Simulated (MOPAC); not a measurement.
# MNDO run of C5H5F (SMILES FC1=CCC=C1)

Aim: the vertical ionisation energy of C5H5F at MNDO, from 2 runs. 

Program for the calculation: MOPAC 23.2.5.

2 further runs of the same task are left out: 2 set aside as unsound or not needed.

### Step 1. The system as given

The species is C5H5F (11 atoms), meant as a singlet with charge 0. SMILES: `FC1=CCC=C1`. The shape was relaxed beforehand at MNDO.

Bond lengths: F1–C2 1.316 Å, C2–C3 1.374 Å, C3–C4 1.517 Å, C4–C5 1.521 Å, C2–C6 1.491 Å, C5–C6 1.360 Å, C3–H7 1.081 Å, C4–H8 1.110 Å, C4–H9 1.110 Å, C5–H10 1.082 Å, C6–H11 1.082 Å. Some angles: F1–C2–C3 127.2°, F1–C2–C6 123.0°, C3–C2–C6 109.8°, C2–C3–C4 108.9°, C3–C4–C5 102.8°, C4–C5–C6 110.5°, C2–C6–C5 108.0°, C2–C3–H7 128.5°, C4–C3–H7 122.6°, C3–C4–H8 111.7°.

### Step 2. Vibrational wavenumbers at MNDO

job.mop

```
MNDO THERMO FORCE SINGLET AUX(PRECISION=6) T=10M THREADS=1
MNDO frequencies
FC1=CCC=C1
F      0.010220 +1    -2.268542 +1    -1.295574 +1
C      0.010256 +1    -1.128695 +1    -0.638036 +1
C      0.423862 +1    -0.915061 +1     0.654310 +1
C      0.243025 +1     0.553037 +1     0.991219 +1
C     -0.329051 +1     1.127254 +1    -0.295646 +1
C     -0.462373 +1     0.152779 +1    -1.235048 +1
H      0.819899 +1    -1.630386 +1     1.361037 +1
H     -0.450626 +1     0.695879 +1     1.846481 +1
H      1.206470 +1     1.034530 +1     1.261373 +1
H     -0.577621 +1     2.175860 +1    -0.393134 +1
H     -0.837897 +1     0.242767 +1    -2.245435 +1
```

Launch:

```sh
$ mopac job.mop
```

job.out:

```text
MOPAC v23.2.5
MNDO CALCULATION RESULTS
[...]
           Empirical Formula: C5 H5 F  =    11 atoms
      MOLECULAR POINT GROUP   :   Cs
[...]
 DIPOLE           X         Y         Z       TOTAL
 POINT-CHG.     2.078    -0.068    -0.000     2.079
 HYBRID         0.003    -0.003    -0.000     0.004
 SUM            2.081    -0.071    -0.000     2.082
          GRADIENT NORM =   0.13141
[...]
          ZERO POINT ENERGY      57.335 KCAL/MOL
[...]
 FREQUENCY           256.81         C  3 -- C  4         +26.2% (190.7%)      0.0%
[...]
 FREQUENCY           349.88         C  5 -- C  6         +18.6% (125.6%)      0.0%
[...]
 FREQUENCY          3311.08         C  4 -- H  8         +49.4% ( 69.5%)     96.7%
[...]
 FREQUENCY          3458.23         C  5 -- H 10         +70.4% ( 85.3%)    100.0%
[...]
 FREQUENCY          3469.71         C  3 -- H  7         +53.3% ( 74.0%)    100.0%
[...]
 FREQUENCY          3472.66         C  3 -- H  7         +43.8% ( 67.1%)    100.0%
[...]
   TEMP. (K)   PARTITION FUNCTION   H.O.F.    ENTHALPY  HEAT CAPACITY ENTROPY
                                   KCAL/MOL   CAL/MOLE    CAL/K/MOL  CAL/K/MOL
 298.00  VIB.     0.2365D+01                  1145.4254    11.0607     5.5544
         ROT.     0.1093D+06                   888.2803     2.9808    26.0363
         INT.     0.2586D+06                  2033.7057    14.0415    31.5908
         TRA.     0.7455D+27                  1480.4672     4.9680    39.1993
         TOT.                      -16.360    3514.1729    19.0095    70.7901
 200.00  VIB.     0.1385D+01                   344.1554     5.4455     2.3683
         ROT.     0.6010D+05                   596.1613     2.9808    24.8477
[...]
           FORCE CONSTANT IN CARTESIAN COORDINATES (Millidynes/A)
    ATOM   CHEMICAL       X               Y               Z
   NUMBER   SYMBOL  FORCE CONSTANT  FORCE CONSTANT  FORCE CONSTANT
      1       F       12.948754        1.095978        0.367176
      2       C       18.347716       10.892357        2.409383
      3       C       10.190969       14.185397        2.473459
      4       C        9.733476        8.721864        8.701579
      5       C       14.634588        9.828603        2.606223
      6       C       12.842221       11.981026        2.328129
      7       H        1.156868        6.317404        0.377924
      8       H        2.056726        1.297269        4.106534
      9       H        2.057526        1.297737        4.105267
     10       H        4.509758        2.924434        0.392906
[...]
 * JOB ENDED NORMALLY *
[...]
```

It took 0.16 s on 1 thread of Arm Neoverse V2, shared host.

### Step 3. The doublet cation: a single-point energy at MNDO

run.mop

```
MNDO DOUBLET CHARGE=1 DISP 1SCF AUX(PRECISION=9) THREADS=1


F      0.010220 +1    -2.268542 +1    -1.295574 +1
C      0.010256 +1    -1.128695 +1    -0.638036 +1
C      0.423862 +1    -0.915061 +1     0.654310 +1
C      0.243025 +1     0.553037 +1     0.991219 +1
C     -0.329051 +1     1.127254 +1    -0.295646 +1
C     -0.462373 +1     0.152779 +1    -1.235048 +1
H      0.819899 +1    -1.630386 +1     1.361037 +1
H     -0.450626 +1     0.695879 +1     1.846481 +1
H      1.206470 +1     1.034530 +1     1.261373 +1
H     -0.577621 +1     2.175860 +1    -0.393134 +1
H     -0.837897 +1     0.242767 +1    -2.245435 +1
```

Launch:

```sh
$ mopac run.mop
```

run.out, shortened:

```text
MOPAC v23.2.5
MNDO CALCULATION RESULTS
[...]
           Empirical Formula: C5 H5 F  =    11 atoms
      MOLECULAR POINT GROUP   :   Cs
[...]
     SCF FIELD WAS ACHIEVED
[...]
                              SUM =        189.33344 KCAL/MOL = FINAL HEAT OF FORMATION
          TOTAL ENERGY            =      -1179.67631 EV
          ELECTRONIC ENERGY       =      -3824.20361 EV
          CORE-CORE REPULSION     =       2644.52730 EV
          COSMO AREA              =        117.46 SQUARE ANGSTROMS
          COSMO VOLUME            =        104.68 CUBIC ANGSTROMS
          IONIZATION POTENTIAL    =         16.441541 EV
          ALPHA SOMO LUMO (EV)    =        -16.442 -7.075
          BETA  SOMO LUMO (EV)    =        -16.519 -8.554
          NO. OF ALPHA ELECTRONS  =         16
          NO. OF BETA  ELECTRONS  =         15
          MOLECULAR WEIGHT        =         84.0929         POINT GROUP:  Cs
[...]
                             CARTESIAN COORDINATES
   1    F        0.010220000    -2.268542000    -1.295574000
[...]
              NET ATOMIC CHARGES AND DIPOLE CONTRIBUTIONS
  ATOM NO.   TYPE          CHARGE      No. of ELECS.   s-Pop       p-Pop
    1          F          -0.074311        7.0743     1.87886     5.19546
    2          C           0.304684        3.6953     1.19906     2.49626
    3          C           0.070580        3.9294     1.26239     2.66703
    4          C          -0.048919        4.0489     1.21790     2.83102
    5          C           0.108995        3.8910     1.25607     2.63493
    6          C          -0.044058        4.0441     1.23781     2.80624
    7          H           0.156013        0.8440     0.84399
    8          H           0.112216        0.8878     0.88778
    9          H           0.112251        0.8877     0.88775
   10          H           0.144925        0.8551     0.85508
   11          H           0.157623        0.8424     0.84238
 DIPOLE           X         Y         Z       TOTAL
 POINT-CHG.     0.067     3.146     2.005     3.732
 HYBRID         0.017    -0.162    -0.047     0.170
 SUM            0.084     2.984     1.958     3.570
[...]
                    (S**2)  =    0.842891
[...]
 * JOB ENDED NORMALLY *
[...]
```

Run time: 0.04 s. Hardware: 1 thread of Arm Neoverse V2, shared host.

### Step 4. What came out

At MNDO:

```
                                          quantity           value
                    run 2, MNDO: heat of formation  -16.4 kcal/mol
           run 2, MNDO: lowest harmonic wavenumber        257 cm⁻¹
          run 2, MNDO: highest harmonic wavenumber       3473 cm⁻¹
                    run 2, MNDO: zero-point energy    239.9 kJ/mol
                      doublet cation: total energy    -43.35230 Eh
        doublet cation: HOMO energy (over α and β)       -16.44 eV
        doublet cation: LUMO energy (over α and β)        -8.55 eV
                 doublet cation: heat of formation  189.3 kcal/mol
                              doublet cation: ⟨S²⟩           0.843
vertical ionisation energy (to the doublet cation)        8.920 eV
```

**Reading.** The vertical ionisation energy comes to 8.92 eV (206 kcal/mol). All 27 modes (run 2, MNDO) are real, so the shape is a minimum at this level.
